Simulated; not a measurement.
Stretching the C1–C2 bond in C3H8 (SMILES CCC) (multiplicity 1 held, fragments rigid). Energies count from the point at 1.526 Å.
Geometry at that point (charge 0, multiplicity 1):
```xyz
11

C      1.192     0.504    -0.089
C      0.113    -0.574    -0.033
C     -1.292     0.005     0.119
H      2.188     0.069    -0.198
H      1.029     1.178    -0.933
H      1.189     1.109     0.821
H      0.319    -1.253     0.800
H      0.159    -1.184    -0.941
H     -2.048    -0.781     0.157
H     -1.376     0.593     1.036
H     -1.537     0.663    -0.718
```

Signs of static correlation in cc-pVTZ, with CASSCF(2,2), from runs.

```json
[
 {"R (Å)": "1.221", "T1 of restricted CCSD": "0.008", "largest double amplitude of restricted CCSD": "0.021", "CASSCF natural occupations": "1.99 0.01"},
 {"R (Å)": "1.374", "T1 of restricted CCSD": "0.008", "largest double amplitude of restricted CCSD": "0.018", "CASSCF natural occupations": "1.99 0.01"},
 {"R (Å)": "1.526", "T1 of restricted CCSD": "0.008", "largest double amplitude of restricted CCSD": "0.016", "CASSCF natural occupations": "1.98 0.02"},
 {"R (Å)": "1.679", "T1 of restricted CCSD": "0.008", "largest double amplitude of restricted CCSD": "0.019", "CASSCF natural occupations": "1.97 0.03"},
 {"R (Å)": "1.832", "T1 of restricted CCSD": "0.008", "largest double amplitude of restricted CCSD": "0.030", "CASSCF natural occupations": "1.96 0.04"},
 {"R (Å)": "2.061", "T1 of restricted CCSD": "0.009", "largest double amplitude of restricted CCSD": "0.045", "CASSCF natural occupations": "1.92 0.08"},
 {"R (Å)": "2.290", "T1 of restricted CCSD": "0.011", "largest double amplitude of restricted CCSD": "0.127", "CASSCF natural occupations": "1.86 0.14"},
 {"R (Å)": "2.671", "T1 of restricted CCSD": "0.016", "largest double amplitude of restricted CCSD": "0.250", "CASSCF natural occupations": "1.69 0.31"},
 {"R (Å)": "3.053", "T1 of restricted CCSD": "(withheld)", "largest double amplitude of restricted CCSD": "0.368", "CASSCF natural occupations": "1.49 0.51"},
 {"R (Å)": "3.511", "T1 of restricted CCSD": "0.030", "largest double amplitude of restricted CCSD": "(withheld)", "CASSCF natural occupations": "1.28 0.72"},
 {"R (Å)": "4.121", "T1 of restricted CCSD": "0.037", "largest double amplitude of restricted CCSD": "0.635", "CASSCF natural occupations": "1.12 0.88"},
 {"R (Å)": "4.885", "T1 of restricted CCSD": "0.038", "largest double amplitude of restricted CCSD": "0.725", "CASSCF natural occupations": "1.04 0.96"}
]
```

Question: Some entries are withheld; supply them.

Answer: 
- 3.053, T1 of restricted CCSD: 0.022
- 3.511, largest double amplitude of restricted CCSD: 0.501

Doubts at one or more of the structures used: a restricted determinant that unrestricted orbitals would lower (R-CCSD(T)/cc-pVTZ); other coupled-cluster roots lie near (R-CCSD(T)/cc-pVTZ).
